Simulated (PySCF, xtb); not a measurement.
Donors bound to Al(CH3)3. Isolated molecules, 0 K electronic values unless said otherwise. One relaxed conformer stands for each flexible species; it need not be the lowest. Strings in code marks are SMILES.

Quantity: electronic binding energy of the ligand (relaxed singlet parts, no counterpoise or zero-point term), in eV.

Level 1: PBE-D3(BJ)/def2-TZVP // PBE0-D3(BJ)/def2-SVP (PySCF)
Level 2: GFN2-xTB (xtb)

```csv
species,level 1,level 2
H2O: [Al(CH3)3(H2O)],[?],0.81
S(CH3)2: [Al(CH3)3(S(CH3)2)],0.83,0.60
pyridine: [Al(CH3)3(pyridine)],1.15,1.03
```

Problem. What belongs in the gaps?

Solution. 
- H2O: [Al(CH3)3(H2O)], level 1: 0.76
